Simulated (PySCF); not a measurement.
# CFCl3: NMR shifts at several levels of theory, part 2 of 2

PySCF 2.14.0. Atoms count from 0. The steps go on from the part before.

**11. NMR shieldings: wB97X-D/pcSseg-2**

The job: settings as JSON, then the geometry in Å.

```
{"job": {"kind": "nmr", "xc": "wB97X-D", "basis": "pcSseg-2", "pop": false}, "charge": 0, "multiplicity": 1}
F     -0.996093     0.975129    -0.124366
C     -0.052047     0.051004    -0.006528
Cl     0.609105     0.126908     1.629643
Cl    -0.773841    -1.534103    -0.303362
Cl     1.212866     0.381071    -1.195388
```

With the program's defaults for keys left out, this is: GIAO wB97X-D/pcSseg-2 NMR shielding, non-relativistic, gas phase.

Output:

```text
coarse grid: 7048 points
cycle   1  E = -1518.3779641482  dE =  8.571e-01  |g| = 9.428e-01  |ddm| = 1.671e+00
cycle   2  E = -1518.2121902700  dE =  1.658e-01  |g| = 1.428e+00  |ddm| = 1.115e+00
cycle   3  E = -1518.5816737930  dE = -3.695e-01  |g| = 5.259e-02  |ddm| = 6.298e-01
cycle   4  E = -1518.5822865694  dE = -6.128e-04  |g| = 1.265e-02  |ddm| = 4.402e-02
cycle   5  E = -1518.5823376891  dE = -5.112e-05  |g| = 4.998e-03  |ddm| = 1.686e-02
cycle   6  E = -1518.5823440590  dE = -6.370e-06  |g| = 1.770e-03  |ddm| = 4.617e-03
final grid: 58056 points
cycle   7  E = -1518.6063519380  dE = -1.971e-04  |g| = 8.534e-03  |ddm| = 3.196e-02
cycle   8  E = -1518.6063482543  dE =  3.684e-06  |g| = 9.678e-03  |ddm| = 9.741e-03
cycle   9  E = -1518.6063656541  dE = -1.740e-05  |g| = 9.401e-04  |ddm| = 4.841e-03
cycle  10  E = -1518.6063658310  dE = -1.769e-07  |g| = 3.128e-04  |ddm| = 8.445e-04
cycle  11  E = -1518.6063658486  dE = -1.757e-08  |g| = 5.235e-05  |ddm| = 2.360e-04
cycle  12  E = -1518.6063658498  dE = -1.232e-09  |g| = 2.444e-05  |ddm| = 8.849e-05
cycle  13  E = -1518.6063658500  dE = -1.405e-10  |g| = 9.578e-06  |ddm| = 2.371e-05
converged SCF energy = -1518.6063658500

GIAO shielding tensors (ppm)
atom      isotropic    diamagn.    paramagn.     s11        s22        s33       span
  0 F      186.420     467.459    -281.039    166.720    166.791    225.750     59.029
  1 C       37.337     235.986    -198.649     34.283     34.337     43.392      9.109
  2 Cl     400.826    1145.477    -744.651    104.291    130.471    967.717    863.426
  3 Cl     400.368    1145.475    -745.107    103.251    129.903    967.949    864.698
  4 Cl     400.280    1145.473    -745.193    103.181    129.613    968.046    864.865
```

It took 22 s on 1 thread, shared host.

Key values: δ C1 147.1, F0 0.0, Cl2 535 ppm (means over like atoms).

**12. Nuclear shieldings: LDA/pcSseg-1**

The job: settings as JSON, then the geometry in Å.

```
{"job": {"kind": "nmr", "xc": "LDA", "basis": "pcSseg-1", "pop": false}, "charge": 0, "multiplicity": 1}
F     -0.996093     0.975129    -0.124366
C     -0.052047     0.051004    -0.006528
Cl     0.609105     0.126908     1.629643
Cl    -0.773841    -1.534103    -0.303362
Cl     1.212866     0.381071    -1.195388
```

Level: GIAO LDA/pcSseg-1 NMR shielding, non-relativistic, gas phase.

Output:

```text
coarse grid: 7048 points
cycle   1  E = -1512.9911205566  dE =  6.930e-01  |g| = 6.872e-01  |ddm| = 2.260e+00
cycle   2  E = -1512.5103149029  dE =  4.808e-01  |g| = 1.739e+00  |ddm| = 1.512e+00
cycle   3  E = -1513.0885334179  dE = -5.782e-01  |g| = 8.788e-02  |ddm| = 1.095e+00
cycle   4  E = -1513.0886296786  dE = -9.626e-05  |g| = 7.826e-02  |ddm| = 1.327e-01
cycle   5  E = -1513.0898364478  dE = -1.207e-03  |g| = 2.082e-02  |ddm| = 7.447e-02
cycle   6  E = -1513.0899114123  dE = -7.496e-05  |g| = 1.718e-03  |ddm| = 1.689e-02
cycle   7  E = -1513.0899119028  dE = -4.905e-07  |g| = 2.916e-04  |ddm| = 1.182e-03
final grid: 58056 points
cycle   8  E = -1513.0778666561  dE = -9.394e-06  |g| = 1.776e-03  |ddm| = 6.819e-03
cycle   9  E = -1513.0778650224  dE =  1.634e-06  |g| = 3.461e-03  |ddm| = 3.737e-03
cycle  10  E = -1513.0778671433  dE = -2.121e-06  |g| = 3.267e-04  |ddm| = 2.852e-03
cycle  11  E = -1513.0778671626  dE = -1.932e-08  |g| = 1.545e-04  |ddm| = 4.044e-04
cycle  12  E = -1513.0778671670  dE = -4.468e-09  |g| = 3.756e-05  |ddm| = 1.181e-04
cycle  13  E = -1513.0778671674  dE = -3.047e-10  |g| = 6.703e-06  |ddm| = 3.336e-05
converged SCF energy = -1513.0778671674

GIAO shielding tensors (ppm)
atom      isotropic    diamagn.    paramagn.     s11        s22        s33       span
  0 F      139.253     471.842    -332.588    132.328    132.476    152.956     20.628
  1 C       25.964     238.388    -212.423     24.095     24.161     29.637      5.542
  2 Cl     313.057    1143.911    -830.854    -11.240     46.885    903.527    914.767
  3 Cl     312.537    1143.909    -831.372    -12.358     46.153    903.817    916.175
  4 Cl     312.408    1143.908    -831.500    -12.587     45.878    903.934    916.521
```

Wall time 5.6 s (1 thread, shared host).

Key values: δ C1 154.8, F0 0.0, Cl2 632 ppm (means over like atoms).

**13. NMR shieldings: BLYP/pcSseg-1**

The job: settings as JSON, then the geometry in Å.

```
{"job": {"kind": "nmr", "xc": "BLYP", "basis": "pcSseg-1", "pop": false}, "charge": 0, "multiplicity": 1}
F     -0.996093     0.975129    -0.124366
C     -0.052047     0.051004    -0.006528
Cl     0.609105     0.126908     1.629643
Cl    -0.773841    -1.534103    -0.303362
Cl     1.212866     0.381071    -1.195388
```

With the program's defaults for keys left out, this is: GIAO BLYP/pcSseg-1 NMR shielding, non-relativistic, gas phase.

Output:

```text
coarse grid: 7048 points
cycle   1  E = -1518.2995260112  dE =  7.022e-01  |g| = 7.389e-01  |ddm| = 2.211e+00
cycle   2  E = -1517.7709864046  dE =  5.285e-01  |g| = 1.848e+00  |ddm| = 1.556e+00
cycle   3  E = -1518.4079453193  dE = -6.370e-01  |g| = 9.673e-02  |ddm| = 1.127e+00
cycle   4  E = -1518.4083202369  dE = -3.749e-04  |g| = 7.717e-02  |ddm| = 1.443e-01
cycle   5  E = -1518.4095226932  dE = -1.202e-03  |g| = 2.532e-02  |ddm| = 7.821e-02
cycle   6  E = -1518.4096335734  dE = -1.109e-04  |g| = 1.785e-03  |ddm| = 2.018e-02
cycle   7  E = -1518.4096341497  dE = -5.763e-07  |g| = 4.032e-04  |ddm| = 1.638e-03
final grid: 58056 points
cycle   8  E = -1518.4429902744  dE = -1.260e-05  |g| = 5.753e-03  |ddm| = 1.234e-02
cycle   9  E = -1518.4429714985  dE =  1.878e-05  |g| = 1.166e-02  |ddm| = 1.032e-02
cycle  10  E = -1518.4429957688  dE = -2.427e-05  |g| = 1.193e-03  |ddm| = 7.269e-03
cycle  11  E = -1518.4429960944  dE = -3.257e-07  |g| = 3.664e-04  |ddm| = 1.471e-03
cycle  12  E = -1518.4429961145  dE = -2.006e-08  |g| = 2.275e-04  |ddm| = 4.728e-04
cycle  13  E = -1518.4429961237  dE = -9.208e-09  |g| = 5.856e-06  |ddm| = 1.781e-04
cycle  14  E = -1518.4429961237  dE = -8.185e-12  |g| = 3.011e-06  |ddm| = 9.951e-06
converged SCF energy = -1518.4429961237

GIAO shielding tensors (ppm)
atom      isotropic    diamagn.    paramagn.     s11        s22        s33       span
  0 F      145.465     472.645    -327.181    132.984    133.124    170.286     37.303
  1 C       21.929     237.698    -215.769     20.403     20.471     24.913      4.510
  2 Cl     323.189    1144.568    -821.380     -7.338     50.093    926.810    934.148
  3 Cl     322.643    1144.567    -821.924     -8.488     49.336    927.082    935.570
  4 Cl     322.504    1144.566    -822.062     -8.692     49.009    927.195    935.886
```

Run time: 7.9 s. Hardware: 1 thread, shared host.

Key values: δ C1 153.4, F0 0.0, Cl2 598 ppm (means over like atoms).

**14. Shielding tensors: BP86/pcSseg-1**

The job: settings as JSON, then the geometry in Å.

```
{"job": {"kind": "nmr", "xc": "BP86", "basis": "pcSseg-1", "pop": false}, "charge": 0, "multiplicity": 1}
F     -0.996093     0.975129    -0.124366
C     -0.052047     0.051004    -0.006528
Cl     0.609105     0.126908     1.629643
Cl    -0.773841    -1.534103    -0.303362
Cl     1.212866     0.381071    -1.195388
```

Level: GIAO BP86/pcSseg-1 NMR shielding, non-relativistic, gas phase.

Output:

```text
coarse grid: 7048 points
cycle   1  E = -1518.4566723375  dE =  7.086e-01  |g| = 7.182e-01  |ddm| = 2.232e+00
cycle   2  E = -1517.9600718759  dE =  4.966e-01  |g| = 1.779e+00  |ddm| = 1.534e+00
cycle   3  E = -1518.5618002990  dE = -6.017e-01  |g| = 8.928e-02  |ddm| = 1.112e+00
cycle   4  E = -1518.5620791394  dE = -2.788e-04  |g| = 7.299e-02  |ddm| = 1.335e-01
cycle   5  E = -1518.5631508217  dE = -1.072e-03  |g| = 2.291e-02  |ddm| = 7.340e-02
cycle   6  E = -1518.5632416277  dE = -9.081e-05  |g| = 1.560e-03  |ddm| = 1.817e-02
cycle   7  E = -1518.5632420566  dE = -4.288e-07  |g| = 3.637e-04  |ddm| = 1.412e-03
final grid: 58056 points
cycle   8  E = -1518.5991407415  dE = -2.464e-05  |g| = 6.329e-03  |ddm| = 1.265e-02
cycle   9  E = -1518.5991394652  dE =  1.276e-06  |g| = 4.830e-03  |ddm| = 7.121e-03
cycle  10  E = -1518.5991414399  dE = -1.975e-06  |g| = 2.736e-03  |ddm| = 5.583e-03
cycle  11  E = -1518.5991432231  dE = -1.783e-06  |g| = 3.323e-04  |ddm| = 2.303e-03
cycle  12  E = -1518.5991432493  dE = -2.626e-08  |g| = 2.988e-05  |ddm| = 3.752e-04
cycle  13  E = -1518.5991432495  dE = -1.885e-10  |g| = 9.502e-06  |ddm| = 3.846e-05
converged SCF energy = -1518.5991432495

GIAO shielding tensors (ppm)
atom      isotropic    diamagn.    paramagn.     s11        s22        s33       span
  0 F      144.755     471.956    -327.201    132.967    133.111    168.186     35.218
  1 C       29.575     238.236    -208.662     27.679     27.744     33.301      5.622
  2 Cl     338.302    1144.309    -806.007     16.910     74.091    923.904    906.994
  3 Cl     337.789    1144.307    -806.518     15.818     73.377    924.173    908.355
  4 Cl     337.664    1144.306    -806.642     15.608     73.098    924.285    908.677
```

It took 7.1 s on 1 thread, shared host.

This run: δ C1 150.2, F0 0.0, Cl2 593 ppm (means over like atoms).

**15. Run by run: NMR shifts**

Isotropic shieldings (ppm), means over like atoms, with basis size and wall time:

```
               run    C1     F0  Cl2  functions   time
      PBE/pcSseg-2  24.5  142.9  353        201   17 s
      KT2/pcSseg-2  33.3  136.3  369        201   17 s
      KT3/pcSseg-2  33.7  146.9  390        201   19 s
    B3LYP/pcSseg-2  26.6  169.7  367        201   16 s
 mPW1PW91/pcSseg-2  34.9  177.2  399        201   17 s
     WP04/pcSseg-2  12.0  177.3  344        201   16 s
    B97-2/pcSseg-2  36.2  177.4  406        201   12 s
CAM-B3LYP/pcSseg-2  33.6  186.0  385        201   19 s
  wB97X-D/pcSseg-2  37.3  186.4  400        201   22 s
      LDA/pcSseg-1  26.0  139.3  313        106  5.6 s
     BLYP/pcSseg-1  21.9  145.5  323        106  7.9 s
     BP86/pcSseg-1  29.6  144.8  338        106  7.1 s
```

**16. Outcome**

The summary covers parts 1 to 2.

| quantity | value |
| --- | --- |
| point group | C3v |
| rotational constants (main isotopes) | 2.46, 2.46, 1.72 GHz |
| ¹³C shifts against TMS (PBE/pcSseg-2) | 154.9 ppm |
| ³⁵Cl shifts against HCl (PBE/pcSseg-2, means over atoms taken as alike) | 581 ppm |
| shieldings of F (PBE/pcSseg-2) | F0 142.9 ppm |
| range of the shielding of Cl2 | 313 to 406 ppm |

What this shows: Single values in the summary come from the first run of each kind that ended normally (PBE/pcSseg-2), which need not be the best level. Relaxing lowered the energy by 0.030 eV in 6 steps; the close pair that moved most is F0–C1, from 1.360 to 1.326 Å. No frequency check was run at this level, so the end point may be a saddle. C1 stands next to heavy halogen, whose spin-orbit shielding this run leaves out, so the computed shift lies too far downfield, most of all for carbon beside Br or I. At PBE/pcSseg-2: The largest span, 883 ppm, is at Cl2, Cl3, Cl4, where the paramagnetic term is -792 ppm. Across the 12 runs the shielding of Cl2 (with its like atoms) moves most, between 313 (LDA/pcSseg-1) and 406 ppm (B97-2/pcSseg-2).
